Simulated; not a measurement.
A run for the program: U-CCSD(T)/cc-pVTZ on N2, a point of a bond scan (R = 0.873 Å).

Input:
```yaml
crystal:
  periodic: [false, false, false]
  atoms:
    - {symbol: N, position_ang: [-0.00000000, -0.00000000, -0.54544860]}
    - {symbol: N, position_ang: [0.00000000, 0.00000000, 0.32726916]}
basis:
  gaussian:
    orbitals: cc-pVTZ
correlation: {method: ccsd_t, electrons: outside_noble_gas}
scf: {omitted_lower_state_checks: [cluster_reference]}
magnetization: {spin_polarized: true, initial_magnetization: 0}
```

The head of its log:

```
Functional definition: HF
[...]
these checks for a lower state are left out or cut short: cluster_reference
integrals: 0.04 GiB planned
362 factors; integrals over basis functions are off by at most 1.3e-3 eV
mean field: 0.08 GiB planned
mean field evaluation 1: about -2959.1914 eV, gradient 1.6e1 eV
mean field evaluation 2: about -2959.1987 eV, gradient 1.6e1 eV
mean field evaluation 4: about -2959.8817 eV, gradient 7.6e-1 eV
mean field evaluation 8: about -2959.8837 eV, gradient 1.5e-4 eV
mean field -2959.88369297 eV, -108.7737194355 hartree, gradient 1.5e-6 eV, S^2 0.000000; 0 other end points of the search recorded, 0 dependent functions left out
2 core orbitals not correlated
reference -2959.88369297 eV, -108.7737194355 hartree; 5, 5 occupied and 53, 53 virtual orbitals, 362 factors
```

Q: Predict the final total energy.

A: -109.1202 hartree (reference determinant -108.7737, T1 diagnostic 0.007).
